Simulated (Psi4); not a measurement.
# DSD-PBEP86/def2-TZVP (density fitting for correlation) run of SF2 (sulfur difluoride)

What is the vertical ionisation energy of SF2 (sulfur difluoride) at DSD-PBEP86/def2-TZVP (density fitting for correlation)? 

The results are computed with Psi4 1.11.

### 1 Starting point

The species is SF2 (3 atoms), meant as a singlet with charge 0. As SMILES, `FSF`. The shape is that of a PBE0-D4/def2-TZVP optimisation.

Bond lengths: F1–S2 1.590 Å, S2–F3 1.590 Å. Angles: F1–S2–F3 98.6°.

### 2 A single-point energy at DSD-PBEP86/def2-TZVP (density fitting for correlation)

File f2s.xyz:

```xyz
3
F2S
F      0.440140     1.116450     0.365400
S     -0.601990     0.126530    -0.315250
F      0.161840    -1.242970    -0.050150
```

File run.py:

```python
import psi4

psi4.set_memory('1600 MB')
psi4.set_num_threads(1)
psi4.set_output_file('f2s.out', False)

with open('f2s.xyz') as f:
    atoms = ''.join(f.readlines()[2:])
m = psi4.geometry('0 1\n' + atoms + 'symmetry c1\nno_reorient\nno_com')

psi4.set_options({
    'basis': 'def2-TZVP',
    'puream': True,
    'e_convergence': 1e-09,
    'd_convergence': 1e-08,
    'scf_type': 'pk',
    'dft_radial_points': 99,
    'dft_spherical_points': 590,
    'num_frozen_docc': 7,
})

result, w = psi4.energy("DSD-PBEP86", return_wfn=True)
print('E =', round(result, 9))
```

On the command line:

```
python run.py
```

f2s.out:

```text
[...]
  Running in c1 symmetry.
[...]
  Nuclear repulsion =  113.601141047721853
[...]
  Multiplicity = 1
[...]
  Nalpha       = 17
  Nbeta        = 17
[...]
    Number of basis functions: 99
[...]
   @RKS iter   1:  -596.98025510949856   -3.24305e-01   3.87724e-03 ADIIS/DIIS
[...]
   @RKS iter  10:  -597.02397318750889   -1.58025e-11   6.82426e-09 DIIS
[...]
    Orbital Energies [Eh]
    ---------------------
    Doubly Occupied:
       1A    -91.022401     2A    -25.783834     3A    -25.783824
       4A     -8.743588     5A     -6.520673     6A     -6.518008
       7A     -6.511237     8A     -1.539525     9A     -1.497925
      10A     -0.908219    11A     -0.710003    12A     -0.678279
      13A     -0.672325    14A     -0.626959    15A     -0.599084
      16A     -0.549806    17A     -0.350837
[...]
  @RKS Final Energy:  -597.02397318750889
   => Energetics <=
    Nuclear Repulsion Energy =            113.6011410477218533
    One-Electron Energy =               -1053.8114625152086319
    Two-Electron Energy =                 356.4145762029351090
    DFT Exchange-Correlation Energy =     -13.2282279229572559
    Empirical Dispersion Energy =           0.0000000000000000
    VV10 Nonlocal Energy =                  0.0000000000000000
    Total Energy =                       -597.0239731875088864
[...]
 Multipole Moments:
 ------------------------------------------------------------------------------------
     Multipole            Electronic (a.u.)      Nuclear  (a.u.)        Total (a.u.)
 ------------------------------------------------------------------------------------
 L = 1.  Multiply by 2.5417464519 to convert [e a0] to [Debye]
 Dipole X            :          7.5135424           -7.9633437           -0.4498013
 Dipole Y            :         -1.5793883            1.6739194            0.0945311
 Dipole Z            :          3.9345990           -4.1701531           -0.2355541
 Magnitude           :                                                    0.5164717
[...]
```

On the terminal:

```text
E = -597.372902728
```

Wall time 6.3 s (1 thread of Intel Xeon Platinum 8488C (Sapphire Rapids), shared host); peak memory 0.78 GiB.

### 3 The doublet cation

File input.dat:

```
memory 1600 mb

molecule mol {
  1 2
  F
  S 1 1.590365
  F 2 1.59036 1 98.62365
  units angstrom
  symmetry c1
  no_reorient
  no_com
}

set globals {
  basis def2-TZVP
  reference uks
  puream true
  e_convergence 1e-09
  d_convergence 1e-08
  scf_type pk
  dft_radial_points 99
  dft_spherical_points 590
  num_frozen_docc 7
  maxiter 100
}

E, wfn = energy('dsd-pbep86', return_wfn=True)
```

On the command line:

```
psi4 -i input.dat -o output.dat -n 1
```

output.dat:

```text
[...]
  Running in c1 symmetry.
[...]
  Nuclear repulsion =  113.601138216877061
[...]
  Multiplicity = 2
[...]
  Nalpha       = 17
  Nbeta        = 16
[...]
    Number of basis functions: 99
[...]
   @UKS iter   1:  -596.55623134702910    9.97185e-02   4.74283e-03 ADIIS/DIIS
[...]
   @UKS iter  14:  -596.65812559746541   -6.25278e-12   6.87939e-09 DIIS
[...]
   @S^2 Observed:                7.652391733E-01
[...]
    Orbital Energies [Eh]
    ---------------------
    Alpha Occupied:
       1A    -91.447351     2A    -26.110562     3A    -26.110551
       4A     -9.157155     5A     -6.942385     6A     -6.929773
       7A     -6.926152     8A     -1.858618     9A     -1.811296
      10A     -1.267065    11A     -1.019499    12A     -1.004702
      13A     -0.990990    14A     -0.941742    15A     -0.900401
      16A     -0.879275    17A     -0.749602
    Alpha Virtual:
      18A     -0.287547    19A     -0.250931    20A      0.048386
      21A      0.071926    22A      0.092291    23A      0.110186
      24A      0.120240    25A      0.122195    26A      0.192092
[...]
  @UKS Final Energy:  -596.65812559746541
   => Energetics <=
    Nuclear Repulsion Energy =            113.6011382168770609
    One-Electron Energy =               -1042.1593681548924906
    Two-Electron Energy =                 345.0090949242205625
    DFT Exchange-Correlation Energy =     -13.1089905836705150
    Empirical Dispersion Energy =           0.0000000000000000
    VV10 Nonlocal Energy =                  0.0000000000000000
    Total Energy =                       -596.6581255974654141
[...]
 Multipole Moments:
 ------------------------------------------------------------------------------------
     Multipole            Electronic (a.u.)      Nuclear  (a.u.)        Total (a.u.)
 ------------------------------------------------------------------------------------
 L = 1.  Multiply by 2.5417464519 to convert [e a0] to [Debye]
 Dipole X            :         -0.1976687           -0.6890614           -0.8867301
 Dipole Y            :         -0.1699601           -0.5924411           -0.7624012
 Dipole Z            :         -0.0000000            0.0000000           -0.0000000
 Magnitude           :                                                    1.1694212
[...]
```

Run time: 10 s. Hardware: 1 thread of Intel Xeon Platinum 8488C (Sapphire Rapids), shared host; peak memory 0.78 GiB.

### 4 Results

At DSD-PBEP86/def2-TZVP (density fitting for correlation), 7 core orbitals frozen:

| quantity | value |
| --- | --- |
| singlet SF2: total energy | -597.37290 Eh |
| singlet SF2: HOMO energy (SCF part's orbitals) | -9.55 eV |
| singlet SF2: LUMO energy (SCF part's orbitals) | 0.85 eV |
| singlet SF2: HOMO–LUMO gap (SCF part's orbitals) | 10.40 eV |
| doublet cation: total energy | -597.00044 Eh |
| doublet cation: HOMO energy (SCF part's orbitals) (highest over α and β) | -20.40 eV |
| doublet cation: LUMO energy (SCF part's orbitals) (lowest over α and β) | -10.36 eV |
| doublet cation: ⟨S²⟩ | 0.765 |
| vertical ionisation energy (to the doublet cation) | 10.135 eV |

**Reading.** The vertical ionisation energy comes to 10.14 eV (978 kJ/mol). −ε(HOMO) before ionisation, 9.55 eV, is 0.59 eV below this ionisation energy.
